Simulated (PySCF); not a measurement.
How PBE and B3LYP compare on the HOMO–LUMO gap of the Kohn–Sham levels of organic and small non-metal molecules.

Values in eV, from PySCF. Where two bases are given, the first is that of PBE. B3LYP is a level with its own limits.

```csv
system,basis,PBE,B3LYP,PBE − B3LYP
dimethyl ether singlet,def2-TZVP,6.38,8.22,-1.83
aniline singlet,def2-TZVP,3.91,5.40,-1.50
C=Cc1ccc(OC(=O)OC)cc1 singlet,def2-SVP,3.62,5.05,-1.43
Cc1cccc(C(F)(F)F)c1 singlet,def2-SVP,4.80,6.30,-1.50
C1CO1 singlet,def2-TZVP,7.11,9.00,-1.89
CCc1ccc(C=O)cc1 singlet,def2-SVP,3.06,5.21,-2.15
C=CC1CCCCC1 singlet,def2-SVP,5.67,7.43,-1.77
Cc1ccsc1-c1ccco1 singlet,def2-SVP,3.05,4.34,-1.29
C#CCN singlet,def2-TZVP,5.25,7.12,-1.87
CC/C=C\CC singlet,def2-SVP,5.56,7.27,-1.71
```

The mean difference from B3LYP is -1.69 eV (median -1.74) and the mean absolute one 1.69 eV (median 1.74); PBE lies above in 0 and below in 10 of 10 cases. It is closest for Cc1ccsc1-c1ccco1 singlet (-1.29), C=Cc1ccc(OC(=O)OC)cc1 singlet (-1.43), aniline singlet (-1.50) and furthest off for CCc1ccc(C=O)cc1 singlet (-2.15), C1CO1 singlet (-1.89), C#CCN singlet (-1.87).
